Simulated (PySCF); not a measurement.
# NH3: NMR shifts at several levels of theory

Aim: compute the NMR shifts of NH3 (`N`) at several levels, and see how far they spread and what each costs.

Programs: PySCF 2.14.0, with density-fitted response routines of our own. Each step states its level of theory. These are calculated values for one molecule in the gas phase, unless marked as measured. Atoms count from 0, in the outputs and in this text.

## (1) The starting structure

4 atoms, charge 0, multiplicity 1; geometry from: GFN2-xTB.

Bonds of the start (Å): N0–H1 1.01, N0–H2 1.01, N0–H3 1.01.

## (2) Shielding tensors: X3LYP/6-31G-J

Job settings and geometry (Å):

```
{"job": {"kind": "nmr", "xc": "X3LYP", "basis": "6-31G-J", "pop": false}, "charge": 0, "multiplicity": 1}
N      0.005567     0.002694     0.269341
H      0.924501    -0.196064    -0.106804
H     -0.630350    -0.700539    -0.086466
H     -0.289484     0.898682    -0.098925
```

Method: GIAO X3LYP/6-31G-J NMR shielding, non-relativistic, gas phase.

Command:

```bash
$ OMP_NUM_THREADS=1 python probes_run.py task.json out
```

One launch serves the whole session: the jobs run in the order shown.

What it wrote:

```text
coarse grid: 2928 points
cycle   1  E = -56.4857563554  dE = -4.830e-02  |g| = 4.033e-01  |ddm| = 1.338e+00
cycle   2  E = -56.4616638579  dE =  2.409e-02  |g| = 5.353e-01  |ddm| = 6.644e-01
cycle   3  E = -56.5226965714  dE = -6.103e-02  |g| = 6.227e-03  |ddm| = 3.728e-01
cycle   4  E = -56.5227055629  dE = -8.992e-06  |g| = 8.367e-04  |ddm| = 9.600e-03
final grid: 27112 points
cycle   5  E = -56.5128124969  dE = -9.112e-06  |g| = 3.562e-03  |ddm| = 6.362e-03
cycle   6  E = -56.5128106604  dE =  1.836e-06  |g| = 4.534e-03  |ddm| = 5.287e-03
cycle   7  E = -56.5128148357  dE = -4.175e-06  |g| = 1.393e-04  |ddm| = 3.022e-03
cycle   8  E = -56.5128148402  dE = -4.527e-09  |g| = 7.975e-06  |ddm| = 1.458e-04
cycle   9  E = -56.5128148402  dE = -2.674e-11  |g| = 4.364e-07  |ddm| = 2.210e-05
converged SCF energy = -56.5128148402

GIAO shielding tensors (ppm)
atom      isotropic    diamagn.    paramagn.     s11        s22        s33       span
  0 N      251.646     316.971     -65.325    220.060    267.425    267.453     47.393
  1 H       33.251      30.634       2.617     27.547     29.241     42.965     15.418
  2 H       33.248      30.633       2.616     27.546     29.239     42.960     15.414
  3 H       33.249      30.633       2.616     27.546     29.239     42.961     15.415
```

Wall time 0.39 s (1 thread of Intel Xeon at 2.30GHz, shared host).

The references, computed at this level on geometries of the same kind, shield at (ppm): 15N NH3 251.6. Their shielding less the atom's gives the shift. The references are single molecules in the gas phase, so shifts against H2O, NH3, PH3, H3PO4 or CFCl3 are not on the usual liquid scales and can be off by tens of ppm. This molecule is itself the reference for 15N, where its shift is zero by definition. Atoms listed in one row are averaged.

| atoms | environment | σ (ppm) | δ (ppm) |
| --- | --- | --- | --- |
| H1, H2, H3 | hydrogen on a nitrogen | 33.25 | – |
| N0 | nitrogen bonded to 3 H | 251.6 | 0.0 |

## (3) Shielding tensors: PW91/6-31G-J

Job settings and geometry (Å):

```
{"job": {"kind": "nmr", "xc": "PW91", "basis": "6-31G-J", "pop": false}, "charge": 0, "multiplicity": 1}
N      0.005567     0.002694     0.269341
H      0.924501    -0.196064    -0.106804
H     -0.630350    -0.700539    -0.086466
H     -0.289484     0.898682    -0.098925
```

Method: GIAO PW91/6-31G-J NMR shielding, non-relativistic, gas phase.

What it wrote:

```text
coarse grid: 2928 points
cycle   1  E = -56.4731127655  dE = -1.995e-02  |g| = 4.909e-01  |ddm| = 1.343e+00
cycle   2  E = -56.3768340690  dE =  9.628e-02  |g| = 8.212e-01  |ddm| = 9.996e-01
cycle   3  E = -56.5271707127  dE = -1.503e-01  |g| = 9.679e-03  |ddm| = 6.630e-01
cycle   4  E = -56.5272000850  dE = -2.937e-05  |g| = 1.593e-03  |ddm| = 2.672e-02
cycle   5  E = -56.5272007435  dE = -6.584e-07  |g| = 1.455e-04  |ddm| = 2.747e-03
final grid: 27112 points
cycle   6  E = -56.5131236033  dE = -1.429e-05  |g| = 7.839e-03  |ddm| = 1.019e-02
cycle   7  E = -56.5131026070  dE =  2.100e-05  |g| = 1.248e-02  |ddm| = 1.341e-02
cycle   8  E = -56.5131347209  dE = -3.211e-05  |g| = 4.777e-04  |ddm| = 8.891e-03
cycle   9  E = -56.5131347698  dE = -4.893e-08  |g| = 4.560e-06  |ddm| = 3.450e-04
cycle  10  E = -56.5131347698  dE = -6.168e-12  |g| = 1.522e-06  |ddm| = 1.028e-05
converged SCF energy = -56.5131347698

GIAO shielding tensors (ppm)
atom      isotropic    diamagn.    paramagn.     s11        s22        s33       span
  0 N      250.990     316.881     -65.891    218.023    267.459    267.486     49.462
  1 H       33.220      30.598       2.622     27.559     29.202     42.898     15.340
  2 H       33.217      30.596       2.621     27.558     29.200     42.893     15.335
  3 H       33.218      30.596       2.621     27.558     29.200     42.894     15.336
```

It took 0.51 s on 1 thread of Intel Xeon at 2.30GHz, shared host.

Key values: σ N0 251.0, H1 33.22 ppm (means over like atoms).

## (4) NMR shieldings: HF/def2-QZVP

Job settings and geometry (Å):

```
{"job": {"kind": "nmr", "xc": "HF", "basis": "def2-QZVP", "pop": false}, "charge": 0, "multiplicity": 1}
N      0.005567     0.002694     0.269341
H      0.924501    -0.196064    -0.106804
H     -0.630350    -0.700539    -0.086466
H     -0.289484     0.898682    -0.098925
```

With the program's defaults for keys left out, this is: GIAO HF/def2-QZVP NMR shielding, non-relativistic, gas phase.

What it wrote:

```text
final grid: 27112 points
cycle   1  E = -56.2110465652  dE = -1.578e-01  |g| = 2.340e-01  |ddm| = 8.905e-01
cycle   2  E = -56.2229925578  dE = -1.195e-02  |g| = 8.010e-02  |ddm| = 1.957e-01
cycle   3  E = -56.2242176335  dE = -1.225e-03  |g| = 2.446e-02  |ddm| = 4.320e-02
cycle   4  E = -56.2243742121  dE = -1.566e-04  |g| = 5.315e-03  |ddm| = 1.555e-02
cycle   5  E = -56.2243880115  dE = -1.380e-05  |g| = 1.118e-03  |ddm| = 5.020e-03
cycle   6  E = -56.2243891694  dE = -1.158e-06  |g| = 3.025e-04  |ddm| = 1.776e-03
cycle   7  E = -56.2243892662  dE = -9.679e-08  |g| = 5.642e-05  |ddm| = 6.117e-04
cycle   8  E = -56.2243892690  dE = -2.805e-09  |g| = 5.175e-06  |ddm| = 1.922e-04
cycle   9  E = -56.2243892690  dE = -1.475e-11  |g| = 6.198e-07  |ddm| = 2.876e-05
converged SCF energy = -56.2243892690

GIAO shielding tensors (ppm)
atom      isotropic    diamagn.    paramagn.     s11        s22        s33       span
  0 N      261.706     313.022     -51.316    234.660    275.218    275.239     40.579
  1 H       31.469      30.809       0.661     25.598     26.521     42.289     16.691
  2 H       31.466      30.808       0.658     25.596     26.517     42.284     16.689
  3 H       31.467      30.807       0.659     25.596     26.518     42.286     16.689
```

Run time: 1 s. Hardware: 1 thread of Intel Xeon at 2.30GHz, shared host; peak memory 0.44 GiB.

Key values: σ N0 261.7, H1 31.47 ppm (means over like atoms).

## (5) Nuclear shieldings: LDA/def2-QZVP

Job settings and geometry (Å):

```
{"job": {"kind": "nmr", "xc": "LDA", "basis": "def2-QZVP", "pop": false}, "charge": 0, "multiplicity": 1}
N      0.005567     0.002694     0.269341
H      0.924501    -0.196064    -0.106804
H     -0.630350    -0.700539    -0.086466
H     -0.289484     0.898682    -0.098925
```

With the program's defaults for keys left out, this is: GIAO LDA/def2-QZVP NMR shielding, non-relativistic, gas phase.

What it wrote:

```text
coarse grid: 2928 points
cycle   1  E = -56.0581387698  dE = -5.987e-02  |g| = 4.994e-01  |ddm| = 8.971e-01
cycle   2  E = -55.9009014129  dE =  1.572e-01  |g| = 9.752e-01  |ddm| = 1.297e+00
cycle   3  E = -56.1125935537  dE = -2.117e-01  |g| = 2.025e-02  |ddm| = 9.977e-01
cycle   4  E = -56.1126764929  dE = -8.294e-05  |g| = 6.475e-03  |ddm| = 1.383e-02
cycle   5  E = -56.1126849855  dE = -8.493e-06  |g| = 6.542e-04  |ddm| = 1.139e-02
final grid: 27112 points
cycle   6  E = -56.1093370449  dE = -6.736e-05  |g| = 3.497e-03  |ddm| = 6.091e-02
cycle   7  E = -56.1093316954  dE =  5.349e-06  |g| = 6.226e-03  |ddm| = 3.684e-03
cycle   8  E = -56.1093392733  dE = -7.578e-06  |g| = 3.873e-04  |ddm| = 3.421e-03
cycle   9  E = -56.1093393026  dE = -2.926e-08  |g| = 4.545e-05  |ddm| = 5.654e-04
cycle  10  E = -56.1093393030  dE = -4.693e-10  |g| = 4.118e-06  |ddm| = 9.483e-05
converged SCF energy = -56.1093393030

GIAO shielding tensors (ppm)
atom      isotropic    diamagn.    paramagn.     s11        s22        s33       span
  0 N      266.547     313.746     -47.199    231.513    284.056    284.071     52.559
  1 H       31.318      31.203       0.115     25.640     26.260     42.054     16.415
  2 H       31.315      31.204       0.111     25.638     26.257     42.050     16.412
  3 H       31.316      31.202       0.113     25.638     26.257     42.051     16.413
```

It took 2.3 s on 1 thread of Intel Xeon at 2.30GHz, shared host; peak memory 0.36 GiB.

In short: σ N0 266.5, H1 31.32 ppm (means over like atoms).

## (6) Shielding tensors: PBE/def2-QZVP

Job settings and geometry (Å):

```
{"job": {"kind": "nmr", "xc": "PBE", "basis": "def2-QZVP", "pop": false}, "charge": 0, "multiplicity": 1}
N      0.005567     0.002694     0.269341
H      0.924501    -0.196064    -0.106804
H     -0.630350    -0.700539    -0.086466
H     -0.289484     0.898682    -0.098925
```

Level: GIAO PBE/def2-QZVP NMR shielding, non-relativistic, gas phase.

What it wrote:

```text
coarse grid: 2928 points
cycle   1  E = -56.4681746127  dE = -5.699e-02  |g| = 4.863e-01  |ddm| = 8.915e-01
cycle   2  E = -56.3231499588  dE =  1.450e-01  |g| = 9.344e-01  |ddm| = 1.251e+00
cycle   3  E = -56.5201053594  dE = -1.970e-01  |g| = 1.879e-02  |ddm| = 9.331e-01
cycle   4  E = -56.5201762941  dE = -7.093e-05  |g| = 5.894e-03  |ddm| = 1.439e-02
cycle   5  E = -56.5201831805  dE = -6.886e-06  |g| = 5.482e-04  |ddm| = 9.910e-03
final grid: 27112 points
cycle   6  E = -56.5158529330  dE = -7.220e-05  |g| = 9.294e-03  |ddm| = 6.648e-02
cycle   7  E = -56.5158134510  dE =  3.948e-05  |g| = 1.667e-02  |ddm| = 1.212e-02
cycle   8  E = -56.5158689806  dE = -5.553e-05  |g| = 5.589e-04  |ddm| = 9.558e-03
cycle   9  E = -56.5158690447  dE = -6.410e-08  |g| = 1.047e-04  |ddm| = 8.788e-04
cycle  10  E = -56.5158690470  dE = -2.273e-09  |g| = 1.035e-05  |ddm| = 1.785e-04
cycle  11  E = -56.5158690470  dE = -2.565e-11  |g| = 7.652e-07  |ddm| = 7.369e-06
converged SCF energy = -56.5158690470

GIAO shielding tensors (ppm)
atom      isotropic    diamagn.    paramagn.     s11        s22        s33       span
  0 N      262.641     313.444     -50.802    228.250    279.829    279.845     51.595
  1 H       31.690      31.511       0.179     26.145     26.935     41.990     15.845
  2 H       31.687      31.512       0.175     26.143     26.932     41.986     15.842
  3 H       31.688      31.511       0.177     26.144     26.932     41.987     15.843
```

It took 4.4 s on 1 thread of Intel Xeon at 2.30GHz, shared host; peak memory 0.4 GiB.

In short: σ N0 262.6, H1 31.69 ppm (means over like atoms).

## (7) NMR shieldings: BLYP/def2-QZVP

Job settings and geometry (Å):

```
{"job": {"kind": "nmr", "xc": "BLYP", "basis": "def2-QZVP", "pop": false}, "charge": 0, "multiplicity": 1}
N      0.005567     0.002694     0.269341
H      0.924501    -0.196064    -0.106804
H     -0.630350    -0.700539    -0.086466
H     -0.289484     0.898682    -0.098925
```

With the program's defaults for keys left out, this is: GIAO BLYP/def2-QZVP NMR shielding, non-relativistic, gas phase.

What it wrote:

```text
coarse grid: 2928 points
cycle   1  E = -56.5135719723  dE = -5.078e-02  |g| = 5.108e-01  |ddm| = 8.927e-01
cycle   2  E = -56.3377299703  dE =  1.758e-01  |g| = 1.011e+00  |ddm| = 1.353e+00
cycle   3  E = -56.5701362507  dE = -2.324e-01  |g| = 2.219e-02  |ddm| = 1.051e+00
cycle   4  E = -56.5702516032  dE = -1.154e-04  |g| = 6.330e-03  |ddm| = 1.516e-02
cycle   5  E = -56.5702597132  dE = -8.110e-06  |g| = 7.076e-04  |ddm| = 1.082e-02
final grid: 27112 points
cycle   6  E = -56.5669842368  dE = -6.612e-05  |g| = 6.203e-03  |ddm| = 6.727e-02
cycle   7  E = -56.5669661828  dE =  1.805e-05  |g| = 1.119e-02  |ddm| = 7.464e-03
cycle   8  E = -56.5669910596  dE = -2.488e-05  |g| = 5.324e-04  |ddm| = 6.449e-03
cycle   9  E = -56.5669911167  dE = -5.713e-08  |g| = 1.195e-04  |ddm| = 8.332e-04
cycle  10  E = -56.5669911197  dE = -2.979e-09  |g| = 1.079e-05  |ddm| = 2.143e-04
cycle  11  E = -56.5669911197  dE = -2.821e-11  |g| = 7.213e-07  |ddm| = 7.642e-06
converged SCF energy = -56.5669911197

GIAO shielding tensors (ppm)
atom      isotropic    diamagn.    paramagn.     s11        s22        s33       span
  0 N      259.142     314.393     -55.251    223.793    276.807    276.825     53.031
  1 H       31.787      31.537       0.250     26.345     27.165     41.851     15.507
  2 H       31.784      31.538       0.246     26.343     27.162     41.847     15.504
  3 H       31.785      31.537       0.248     26.344     27.162     41.848     15.504
```

Run time: 3.2 s. Hardware: 1 thread of Intel Xeon at 2.30GHz, shared host; peak memory 0.4 GiB.

In short: σ N0 259.1, H1 31.79 ppm (means over like atoms).

(Continued in part 2 of 2.)
